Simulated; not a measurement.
# Nudged elastic band run: BFH$_{4}$

Input file:

```yaml
crystal:
  periodic: [false, false, false]
  atoms:
    - { symbol: B, position_ang: [-0.009278, 0.4495, 0.025283] }
    - { symbol: F, position_ang: [-0.019343, 0.904121, 1.261896] }
    - { symbol: H, position_ang: [1.063561, 0.296143, -0.510912] }
    - { symbol: H, position_ang: [-1.074023, 0.229753, -0.503896] }
    - { symbol: H, position_ang: [0.079743, -2.371733, 0.65506] }
    - { symbol: H, position_ang: [0.070741, -2.033683, 1.336769] }
basis:
  gaussian: { orbitals: def2-SVP }
hamiltonian:
  xc: pbe0
  dispersion: d4
neb:
  order_check: false
  images: 5
  f_tol: 0.05
  max_iterations: 60
  final_atoms:
    - { symbol: B, position_ang: [0.01423265, -0.35144362, -0.2159031] }
    - { symbol: F, position_ang: [0.01025253, -0.04661472, 1.65677945] }
    - { symbol: H, position_ang: [1.0396289, 0.2183552, -0.50208387] }
    - { symbol: H, position_ang: [-1.0450843, 0.1555273, -0.49661954] }
    - { symbol: H, position_ang: [0.05106747, -1.56238738, -0.09040812] }
    - { symbol: H, position_ang: [0.04130375, -0.93933578, 1.91243517] }
  initial_path:
    images:
      - { positions_ang: [[-0.009278, 0.4495, 0.025283], [-0.019343, 0.904121, 1.261896], [1.063561, 0.296143, -0.510912], [-1.074023, 0.229753, -0.503896], [0.079743, -2.371733, 0.65506], [0.070741, -2.033683, 1.336769]] }
      - { positions_ang: [[-0.00645398, 0.30224941, 0.01981128], [-0.01323117, 0.59370871, 1.40076529], [1.05229526, 0.20484586, -0.5358862], [-1.05975933, 0.15919804, -0.53132079], [0.07459368, -2.05256302, 0.58640186], [0.06395653, -1.73333801, 1.32442855]] }
      - { positions_ang: [[-0.00362995, 0.15499881, 0.01433956], [-0.00711934, 0.28329642, 1.53963458], [1.04102952, 0.11354873, -0.56086039], [-1.04549566, 0.08864308, -0.55874558], [0.06944436, -1.73339303, 0.51774372], [0.05717207, -1.43299301, 1.31208811]] }
      - { positions_ang: [[-0.00080593, 0.00774822, 0.00886784], [-0.00100751, -0.02711586, 1.67850387], [1.02976378, 0.02225159, -0.58583459], [-1.03123199, 0.01808812, -0.58617037], [0.06429504, -1.41422305, 0.44908558], [0.0503876, -1.13264802, 1.29974766]] }
      - { positions_ang: [[0.00420693, -0.11198239, -0.0660558], [0.00274583, -0.03361548, 1.67126239], [1.03305216, 0.08761946, -0.55791768], [-1.03584942, 0.06390118, -0.55632009], [0.05988585, -1.46361116, 0.26925435], [0.04735965, -1.0682106, 1.50397683]] }
      - { positions_ang: [[0.00921979, -0.231713, -0.14097945], [0.00649918, -0.0401151, 1.66402092], [1.03634053, 0.15298733, -0.53000077], [-1.04046686, 0.10971424, -0.52646982], [0.05547666, -1.51299927, 0.08942312], [0.0443317, -1.00377319, 1.708206]] }
      - { positions_ang: [[0.01423265, -0.35144362, -0.2159031], [0.01025253, -0.04661472, 1.65677945], [1.0396289, 0.2183552, -0.50208387], [-1.0450843, 0.1555273, -0.49661954], [0.05106747, -1.56238738, -0.09040812], [0.04130375, -0.93933578, 1.91243517]] }
```

Command:

```bash
$ dft run input.yaml --threads 1 --pin off --max-ram 2048MiB --backend cpu --events-out ev --progress --plain --runs-dir out
```

Output, in part (warnings, iteration lines, the closing report on the highest movable image, with atoms numbered from 0):

```
NEB end point (image 0): max|allowed force component| = 6.011e-3 eV/Å (the criterion of neb.relax_end_points is 1.000e-2)
NEB end point (image 6): max|allowed force component| = 9.429e-3 eV/Å (the criterion of neb.relax_end_points is 1.000e-2)
NEB iter   1: max|band force component| = 4.310e0 eV/Å  barrier→ = 2.5570 eV  barrier← = 1.3779 eV  Δτ_max = 0.2000 Å  (140 SCF iters)
NEB iter   2: max|band force component| = 2.875e0 eV/Å  barrier→ = 1.5301 eV  barrier← = 0.3511 eV  Δτ_max = 0.2000 Å  (124 SCF iters)
NEB iter   3: max|band force component| = 1.995e0 eV/Å  barrier→ = 1.7590 eV  barrier← = 0.5799 eV  Δτ_max = 0.1397 Å  (122 SCF iters)
NEB iter   4: max|band force component| = 2.887e0 eV/Å  barrier→ = 1.8897 eV  barrier← = 0.7106 eV  Δτ_max = 0.0698 Å  (112 SCF iters)
NEB iter   5: max|band force component| = 1.642e0 eV/Å  barrier→ = 1.6473 eV  barrier← = 0.4682 eV  Δτ_max = 0.0700 Å  (110 SCF iters)
NEB iter   6: max|band force component| = 7.698e-1 eV/Å  barrier→ = 1.5137 eV  barrier← = 0.3346 eV  Δτ_max = 0.0629 Å  (107 SCF iters)
NEB iter   7: max|band force component| = 8.314e-1 eV/Å  barrier→ = 1.4360 eV  barrier← = 0.2569 eV  CI = image 4  Δτ_max = 0.0792 Å  (105 SCF iters)
NEB iter   8: max|band force component| = 8.809e-1 eV/Å  barrier→ = 1.5027 eV  barrier← = 0.3236 eV  CI = image 4  Δτ_max = 0.0391 Å  (114 SCF iters)
NEB iter   9: max|band force component| = 2.504e-1 eV/Å  barrier→ = 1.4967 eV  barrier← = 0.3176 eV  CI = image 4  Δτ_max = 0.0382 Å  (108 SCF iters)
NEB iter  10: max|band force component| = 5.771e-2 eV/Å  barrier→ = 1.4950 eV  barrier← = 0.3160 eV  CI = image 4  Δτ_max = 0.0026 Å  (104 SCF iters)
NEB iter  11: max|band force component| = 1.380e-2 eV/Å  barrier→ = 1.4949 eV  barrier← = 0.3158 eV  CI = image 4  Δτ_max = 0.0000 Å  (200 SCF iters)
Total energy: -3450.39127564 eV, -126.7995406207 hartree
Atom 0 at     0.012658    -0.232831     0.021495 Å, force    -0.000905    -0.010953     0.012316 eV/Å
Atom 1 at     0.010734     0.062510     1.622780 Å, force    -0.000653    -0.008568    -0.009711 eV/Å
Atom 2 at     1.061442     0.110061    -0.455571 Å, force     0.001052     0.001374     0.000682 eV/Å
Atom 3 at    -1.055520     0.055829    -0.448429 Å, force    -0.000741     0.003172     0.001259 eV/Å
Atom 4 at     0.045887    -1.518750     0.284517 Å, force     0.001096     0.000673    -0.000968 eV/Å
Atom 5 at     0.036201    -1.002719     1.239408 Å, force     0.000150     0.014302    -0.003578 eV/Å
Dipole moment:     0.007099    -0.270991     0.075893 e Å
```

The run converged. A vibrational analysis at the climbing image gives one clearly imaginary mode, 1067i cm⁻¹: a first-order saddle point. The orbitals stay closed-shell, which can raise the energy where a bond breaks towards radicals; this wasn't checked here.

Final band (atoms are numbered from 1 in the order of the input):

```csv
image,path coordinate (Å),energy (kcal/mol),B1–F2 (Å),H5–H6 (Å),B1–H5 (Å)
0,0.00,0.0,1.32,0.76,2.89
1,0.50,0.3,1.32,0.76,2.41
2,1.00,2.7,1.33,0.76,1.97
3,1.51,14.1,1.40,0.80,1.57
4,2.01,34.5,1.63,1.09,1.31
5,2.44,28.9,1.85,1.56,1.23
6,2.87,27.2,1.90,2.10,1.22
```

Run time: 39 s on 1 thread of AMD EPYC 7R43 64-Core Processor (Zen 3), with other jobs on the host, peak memory 0.11 GiB.
